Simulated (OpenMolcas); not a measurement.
# C3H6O2 (SMILES CCC(=O)O), step by step

Wanted: a series of 8 runs (HF/ANO-L-MB, CASSCF(6,6)/ANO-L-VDZP, CASPT2(6,6)/ANO-L-VDZP, CASPT2[IPEA 0.1](6,6)/ANO-L-VDZP, SC-NEVPT2(6,6)/ANO-L-VDZP) of C3H6O2. 

The results are computed with OpenMolcas 26.06.

## Step 1: The molecule

C3H6O2 has 11 atoms, charge 0, and is taken as a singlet. As SMILES, `CCC(=O)O`. Geometry: relaxed at PBE0-D4/def2-TZVP. This is one conformer, not always the lowest.

Bond lengths: C1–C2 1.514 Å, C2–C3 1.501 Å, C3–O4 1.201 Å, C3–O5 1.346 Å, C1–H6 1.091 Å, C1–H7 1.091 Å, C1–H8 1.091 Å, C2–H9 1.095 Å, C2–H10 1.095 Å, O5–H11 0.967 Å. Some angles: C1–C2–C3 113.0°, C2–C3–O4 126.0°, C2–C3–O5 111.6°, O4–C3–O5 122.4°, C1–C2–H9 111.8°, C1–C2–H10 111.8°, C3–C2–H9 107.3°, C3–C2–H10 107.3°, C2–C1–H6 111.0°, C2–C1–H7 111.0°.

## Step 2: A single-point energy at HF/ANO-L-MB (run 1)

The input, step1.input:

```
>>> EXPORT MOLCAS_PRINT=2

&GATEWAY
  Coord
  11
  angstrom
  C       -0.783540       1.128090       0.546590
  C        0.341270       0.117580       0.477050
  C        0.234880      -0.799450      -0.706330
  O       -0.627890      -0.777290      -1.540880
  O        1.247060      -1.686370      -0.738830
  H       -1.752370       0.631450       0.613470
  H       -0.800920       1.756460      -0.344810
  H       -0.664880       1.771580       1.419910
  H        1.320940       0.603390       0.424350
  H        0.378780      -0.510780       1.372740
  H        1.106680      -2.234670      -1.523290
  Basis
  ANO-L-MB
  Group
  NoSym

&SEWARD

&SCF
  PrOrbitals
  1 1

&LOCALISATION
  Occupied
  Freeze
  Pipek-Mezey

&LOCALISATION
  FileOrb
  $Project.LocOrb
  Virtual
  Pipek-Mezey
```

The run is started by

```sh
$ export MOLCAS_MEM=1860
$ pymolcas step1.input > step1.log
```

What it wrote (excerpt; [...] marks lines left out):

```text
--- Start Module: gateway ---
[...]
--- Stop Module: gateway /rc=_RC_ALL_IS_WELL_ ---
[...]
      Basis functions           31
[...]
       Convergence after  12 Iterations
[...]
::    Total SCF energy                               -266.3814278806
[...]
      Total spin, S                                     0.0000000000
[...]
      Total electronic charge=   40.000000
      Total            charge=   -0.000000
[...]
      Dipole Moment (debye):
      Origin of the operator (angstrom)=    0.0945   -0.4325   -0.4144
                   X=  8.7075E-01               Y= -1.2478E-01               Z=  7.2090E-01           Total=  1.1373E+00
      Quadrupole Moment (debye*angstrom):
[...]
--- Start Module: localisation ---
[...]
--- Stop Module: localisation /rc=_RC_ALL_IS_WELL_ ---
--- Start Module: localisation ---
[...]
--- Stop Module: localisation /rc=_RC_ALL_IS_WELL_ ---
[...]
```

Wall time 6 s (1 thread of Arm Neoverse N1, shared host); peak memory 0.37 GiB.

## Step 3: The excited states at CASSCF(6,6)/ANO-L-VDZP (RICD fitting, 5 states averaged) (run 2)

The input, step2.input:

```
* C3H6O2 CASSCF
>>> EXPORT MOLCAS_PRINT=2
&GATEWAY
Coord
11
angstrom
C       -0.783540       1.128090       0.546590
C        0.341270       0.117580       0.477050
C        0.234880      -0.799450      -0.706330
O       -0.627890      -0.777290      -1.540880
O        1.247060      -1.686370      -0.738830
H       -1.752370       0.631450       0.613470
H       -0.800920       1.756460      -0.344810
H       -0.664880       1.771580       1.419910
H        1.320940       0.603390       0.424350
H        0.378780      -0.510780       1.372740
H        1.106680      -2.234670      -1.523290
Basis=ANO-L-MB
Group=NoSym
&SEWARD
&RASSCF
FileOrb=$CurrDir/step1.LocOrb
Alter=3
1 14 20
1 22 28
1 23 30
Spin=1
Nactel=6 0 0
Inactive=17
Ras2=6
CIRoot=5 5 1
OrbListing=Nothing
>>> COPY $Project.RunFile RUNFIL1
>>> COPY $Project.RasOrb INPORB
&GATEWAY
Coord
11
angstrom
C       -0.783540       1.128090       0.546590
C        0.341270       0.117580       0.477050
C        0.234880      -0.799450      -0.706330
O       -0.627890      -0.777290      -1.540880
O        1.247060      -1.686370      -0.738830
H       -1.752370       0.631450       0.613470
H       -0.800920       1.756460      -0.344810
H       -0.664880       1.771580       1.419910
H        1.320940       0.603390       0.424350
H        0.378780      -0.510780       1.372740
H        1.106680      -2.234670      -1.523290
Basis=ANO-L-VDZP
Group=NoSym
RICD
&SEWARD
>>> COPY $Project.RunFile RUNFIL2
&EXPBAS
&RASSCF
FileOrb=$Project.ExpOrb
Spin=1
Nactel=6 0 0
Inactive=17
Ras2=6
CIRoot=5 5 1
OrbListing=Nothing
```

The run is started by

```sh
$ export MOLCAS_MEM=1860
$ pymolcas step2.input > step2.log
```

What it wrote (excerpt; [...] marks lines left out):

```text
--- Start Module: gateway ---
[...]
      Basis functions           31
[...]
      Number of active orbitals                  6
[...]
      Spin quantum number                      0.0
[...]
      Active orbitals                            6
[...]
      Number of CSFs                           175
[...]
      Number of root(s) required                 5
[...]
      Convergence after 45 iterations
[...]
      printout of CI-coefficients larger than  0.05 for root  1
      energy=    -266.427507
      conf/sym  111111     Coeff  Weight
             1  222000  -0.94889 0.90040
             2  22ud00   0.16305 0.02659
             5  2u2d00  -0.15935 0.02539
            11  220200   0.08929 0.00797
            17  2ud200  -0.08730 0.00762
            29  202200   0.11153 0.01244
[...]
      Natural orbitals and occupation numbers for root  1
      sym 1:   1.982982   1.916853   1.993150   0.089469   0.016159   0.001388
      Natural orbitals and occupation numbers for root  2
      sym 1:   0.999267   1.998100   1.999464   1.000740   0.002058   0.000370
      Natural orbitals and occupation numbers for root  3
      sym 1:   1.820183   1.144219   1.951055   0.904751   0.178574   0.001216
[...]
::    RASSCF root number  1 Total energy:   -266.42750698
::    RASSCF root number  2 Total energy:   -266.22497258
[...]
      Basis functions          100
[...]
      Convergence after 23 iterations
[...]
      Natural orbitals and occupation numbers for root  2
      sym 1:   0.999466   1.998829   1.999789   1.000678   0.000123   0.001114
      Natural orbitals and occupation numbers for root  3
      sym 1:   1.089366   1.891940   1.978419   0.129364   0.904492   0.006418
      Natural orbitals and occupation numbers for root  4
      sym 1:   1.980968   1.005279   1.921411   0.074520   1.000537   0.017285
      Natural orbitals and occupation numbers for root  5
      sym 1:   1.828219   1.272006   1.975557   0.753325   0.152256   0.018637
      ************************************************************************************************************************
      *                                                    Final results                                                     *
[...]
::    RASSCF root number  2 Total energy:   -266.73494325
::    RASSCF root number  3 Total energy:   -266.66900976
::    RASSCF root number  4 Total energy:   -266.65449171
::    RASSCF root number  5 Total energy:   -266.59702137
[...]
```

Run time: 36 s. Hardware: 1 thread of Arm Neoverse N1, shared host; peak memory 0.37 GiB.

The roots found:

| excited state | energy (eV) |
| --- | --- |
| 1 | 6.362 |
| 2 | 8.156 |
| 3 | 8.551 |
| 4 | 10.115 |

Runs 3 to 5 aren't shown in full; the table further down has their settings and results.

(Part 1 of 2 ends here.)
